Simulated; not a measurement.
A run for the program: R-PBE0/def2-TZVPPD on CH4 (SMILES C) with ghost functions, monomers drawn apart or pushed together. Files ending in .json are basis or fitting sets from the Basis Set Exchange.

Input:
```yaml
crystal:
  periodic: [false, false, false]
  atoms:
    - {symbol: C, position_ang: [-0.08193111, 0.00140635, -0.31312880]}
    - {symbol: H, position_ang: [-1.03739562, -0.09533839, 0.20060159]}
    - {symbol: H, position_ang: [0.30176182, 1.01278211, -0.18486414]}
    - {symbol: H, position_ang: [0.62756166, -0.71108372, 0.10463248]}
    - {symbol: H, position_ang: [-0.21933825, -0.20103873, -1.37433529]}
basis:
  gaussian:
    orbitals: def2-TZVPPD.json
    ghost_atoms:
      - {symbol: C, position_ang: [-0.15537050, 1.26769207, 3.99959417]}
      - {symbol: Si, position_ang: [0.18705526, -0.57257163, 4.11871020]}
      - {symbol: H, position_ang: [-0.27799253, 1.57302717, 2.95963772]}
      - {symbol: H, position_ang: [0.66629239, 1.84449507, 4.42800827]}
      - {symbol: H, position_ang: [-1.06768238, 1.52787360, 4.53944770]}
      - {symbol: H, position_ang: [-0.92866948, -1.35320726, 3.53130284]}
      - {symbol: H, position_ang: [0.34394613, -0.98085067, 5.53653313]}
      - {symbol: H, position_ang: [1.43286673, -0.92303895, 3.39474760]}
hamiltonian:
  xc: {name: PBE0}
scf: {lower_state_search: off}
```

The log:

```
WARN dft: RAYON_NUM_THREADS=1 ignored (pool sized by the plan → 1); use --threads N
Functional definition: PBE0
these checks for a lower state are left out or cut short: stability, starts, cluster_reference, orbital_swaps, neighbouring_geometries, increment
integrals: 0.19 GiB planned
1180 factors; their error is unknown
mean field: 1.63 GiB planned
mean field evaluation 1: about -1096.8680 eV, gradient 4.5e1 eV
mean field evaluation 2: about -1096.1773 eV, gradient 4.5e1 eV
mean field evaluation 4: about -1101.4037 eV, gradient 4.6e-2 eV
mean field evaluation 8: about -1101.3932 eV, gradient 1.5e-3 eV
mean field -1101.39315451 eV, -40.4754518770 hartree, gradient 2.0e-6 eV, S^2 0.000000; 0 other end points of the search recorded, 0 dependent functions left out
reference -1101.39317788 eV, -40.4754527359 hartree; 5, 5 occupied and 287, 287 virtual orbitals, 1180 factors
Total energy: -1101.39317788 eV, -40.4754527359 hartree
Checks for a lower state left out: stability, starts, cluster_reference, orbital_swaps, neighbouring_geometries, increment
```

The calculation finished and met its thresholds.

Cost: very roughly 4 core-seconds.
